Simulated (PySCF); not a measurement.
An unknown gives this computed stick spectrum. The calculation used PySCF, TDDFT CAM-B3LYP/def2-SVPD, vertical, gas phase, core orbitals frozen in the response. Geometries: GFN2-xTB, one conformer each.

```csv
state,ν̃ (cm⁻¹),f,"main configurations (H = HOMO, L = LUMO)"
S1,43330,0.0003,"H→L+1 (67%), H→L+4 (14%)"
S2,49620,0.044,"H→L (78%), H→L+2 (10%)"
S3,51750,0.0035,"H→L+2 (79%), H→L (11%)"
S4,54990,0.014,"H→L+3 (61%), H→L+4 (16%), H→L+5 (12%)"
S5,56490,0.016,"H→L+5 (39%), H→L+3 (26%)"
S6,57860,0.017,"H→L+4 (29%), H→L+1 (22%), H→L+6 (13%)"
S7,62770,0.016,"H→L+6 (39%), H→L+4 (19%), H→L+7 (10%)"
S8,63420,0.058,"H→L+7 (34%), H→L+6 (20%), H→L+9 (16%)"
```

Question: Which candidate is it?
A. `O=C(C=C)C=C`
B. `CCSC(C)C`
C. `COC=C1C=C1`
D. `Cc1ccoc1`

Answer: B. Its S1 lies at 5.37 eV; the nearest of the others has S1 at 6.23 eV. S1 is HOMO→LUMO+1 (67%), HOMO→LUMO+4 (14%). Löwdin shares by element: HOMO sulfur 70%, carbon 19% or more; LUMO carbon 31% or more, sulfur 16% (atoms not listed hold the other 53%). At the same level the other candidates give, for their lowest levels:
- `C=CC(=O)C=C`: 3.41 eV (f 0.000); 5.52 eV (f 0.010); 5.60 eV (f 0.489); 6.74 eV (f 0.000); 7.08 eV (f 0.001); T1 2.98 eV; HOMO -8.97, LUMO -1.27 eV
- `Cc1ccoc1`: 6.23 eV (f 0.149); 6.39 eV (f 0.000); 6.92 eV (f 0.007); 6.97 eV (f 0.008); 7.28 eV (f 0.030); T1 4.05 eV; HOMO -7.78, LUMO 1.43 eV
- `COC=C1C=C1`: 3.90 eV (f 0.010); 5.28 eV (f 0.004); 5.83 eV (f 0.000); 5.89 eV (f 0.006); 6.32 eV (f 0.012); T1 2.91 eV; HOMO -6.67, LUMO 0.51 eV

The values belong to the conformer `[CH3:1][CH2:2][S:3][CH:4]([CH3:5])[CH3:6]`: C1–C2–S3–C4 83°, C2–S3–C4–C5 91°.
Triplets come from the Tamm–Dancoff approximation.

Run times: 4 timed runs behind this (TDDFT CAM-B3LYP/def2-SVPD; inputs of 12 to 18 atoms) took 19 to 55 s of wall time each, on one thread of Arm Neoverse V2 (where recorded). Some hosts were shared, so the times are rough.
